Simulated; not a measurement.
This session for the interaction energy of a dimer with the counterpoise correction of CHNS, SMILES N#CS with the Python package of the program (0.2.0) holds a mistake.

Notebook, run cell by cell (the value of a cell's last expression is shown):

**Cell 1**
```python
import dft as az
import numpy as np
```

**Cell 2**
```python
BASIS = "def2-SVP"
LEVEL = "mp2"
KMESH = (2, 2, 2)

FIRST = [
    ("N", (0.9904, -0.2251, 1.4991)),
    ("C", (0.3572, -0.2794, 0.488)),
    ("S", (-0.5242, -0.3899, -0.9767)),
    ("H", (-0.8235, 0.8944, -1.0103)),
]
SECOND = [
    ("N", (3.9111, 3.7106, 4.2817)),
    ("C", (3.5029, 2.6448, 3.9302)),
    ("S", (2.9241, 1.128, 3.3837)),
    ("H", (2.0617, 0.9881, 4.3721)),
]
```

**Cell 3**
```python
def energy(atoms, ghosts=()):
    molecule = az.Crystal.molecule()
    for symbol, xyz in atoms:
        molecule = molecule.atom(symbol, xyz)
    calc = (
        molecule.calculation()
        .basis(gaussian=BASIS)  # atom-centred Gaussian functions
        .correlation(LEVEL)
        .kpoints(*KMESH)  # sampling of the Brillouin zone
    )
    deck = calc.input()
    if ghosts:
        deck = deck.set(az.key.basis.gaussian.ghost_atoms, [{"symbol": s, "position_ang": list(xyz)} for s, xyz in ghosts])
    return az.Session.from_dict(deck).plan().execute().report["free_energy_ev"]
```

**Cell 4**
```python
# ghost atoms carry the functions of the partner
direction = np.array([0.5657, 0.3865, 0.7285])
print("shift (A)   counterpoise-corrected interaction (kcal/mol)")
for shift in (-0.3, 0.0, 0.4, 1.0, 2.0):
    moved = [(s, tuple(np.round(np.array(xyz) + shift * direction, 4))) for s, xyz in SECOND]
    gain = energy(FIRST + moved) - energy(FIRST, moved) - energy(moved, FIRST)
    print(f"{shift:8.2f} {23.060548 * gain:14.3f}")
```
Output:
```text
shift (A)   counterpoise-corrected interaction (kcal/mol)
Traceback (most recent call last):
  File "<cell 4>", line 6, in <module>
    gain = energy(FIRST + moved) - energy(FIRST, moved) - energy(moved, FIRST)
           ~~~~~~^^^^^^^^^^^^^^^
  File "<cell 3>", line 14, in energy
    return az.Session.from_dict(deck).plan().execute().report["free_energy_ev"]
           ~~~~~~~~~~~~~~~~~~~~^^^^^^
dft.RefusalError: invalid value for `basis.gaussian`: such a run doesn't read kpoints; remove what it names
```

Find the fault and give the corrected session.

The fault: a molecule in a Gaussian basis takes no k-points. The correction:

```diff
--- before
+++ after
@@
 LEVEL = "mp2"
-KMESH = (2, 2, 2)
 
@@
         .correlation(LEVEL)
-        .kpoints(*KMESH)  # sampling of the Brillouin zone
     )
```

Run as a notebook:

(earlier cells as before)

**Cell 2**
```python
BASIS = "def2-SVP"
LEVEL = "mp2"

FIRST = [
    ("N", (0.9904, -0.2251, 1.4991)),
    ("C", (0.3572, -0.2794, 0.488)),
    ("S", (-0.5242, -0.3899, -0.9767)),
    ("H", (-0.8235, 0.8944, -1.0103)),
]
SECOND = [
    ("N", (3.9111, 3.7106, 4.2817)),
    ("C", (3.5029, 2.6448, 3.9302)),
    ("S", (2.9241, 1.128, 3.3837)),
    ("H", (2.0617, 0.9881, 4.3721)),
]
```

**Cell 3**
```python
def energy(atoms, ghosts=()):
    molecule = az.Crystal.molecule()
    for symbol, xyz in atoms:
        molecule = molecule.atom(symbol, xyz)
    calc = (
        molecule.calculation()
        .basis(gaussian=BASIS)  # atom-centred Gaussian functions
        .correlation(LEVEL)
    )
    deck = calc.input()
    if ghosts:
        deck = deck.set(az.key.basis.gaussian.ghost_atoms, [{"symbol": s, "position_ang": list(xyz)} for s, xyz in ghosts])
    return az.Session.from_dict(deck).plan().execute().report["free_energy_ev"]
```

**Cell 4**
```python
# ghost atoms carry the functions of the partner
direction = np.array([0.5657, 0.3865, 0.7285])
print("shift (A)   counterpoise-corrected interaction (kcal/mol)")
for shift in (-0.3, 0.0, 0.4, 1.0, 2.0):
    moved = [(s, tuple(np.round(np.array(xyz) + shift * direction, 4))) for s, xyz in SECOND]
    gain = energy(FIRST + moved) - energy(FIRST, moved) - energy(moved, FIRST)
    print(f"{shift:8.2f} {23.060548 * gain:14.3f}")
```
Output:
```text
shift (A)   counterpoise-corrected interaction (kcal/mol)
   -0.30          2.350
    0.00         -0.549
    0.40         -1.383
    1.00         -1.198
    2.00         -0.705
```

The dimer is a generated trial pose of unrelaxed monomers, not a minimum, so the figure is no binding energy, and the basis set is small. Hardware and time: 27 s on 1 thread of Arm Neoverse V1 (shared host), peak memory 0.22 GiB.
